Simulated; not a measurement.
Input:

Input:
```yaml
crystal:
  periodic: [false, false, false]
  atoms:
    - {symbol: C, position_ang: [-0.16649132, 0.77560483, 0.01113563]}
    - {symbol: O, position_ang: [-0.09158675, -0.73334912, -0.01012874]}
    - {symbol: H, position_ang: [0.83810554, -1.00422090, -0.01541851]}
    - {symbol: H, position_ang: [0.44817495, 1.09642783, 0.89008978]}
    - {symbol: H, position_ang: [0.44536144, 1.12095706, -0.86045513]}
basis:
  gaussian:
    orbitals: 6-31G
total_charge: -1
magnetization: {spin_polarized: false}
correlation: {method: ccsd_t, electrons: outside_noble_gas}
```

Q: Which total energy does the run end on?

A: -114.50876 Eh (CCSD(T)/6-31G). The basis has 24 functions.

It need not be the lowest isomer of its formula. Whether it binds its extra electron was not tested at this geometry.
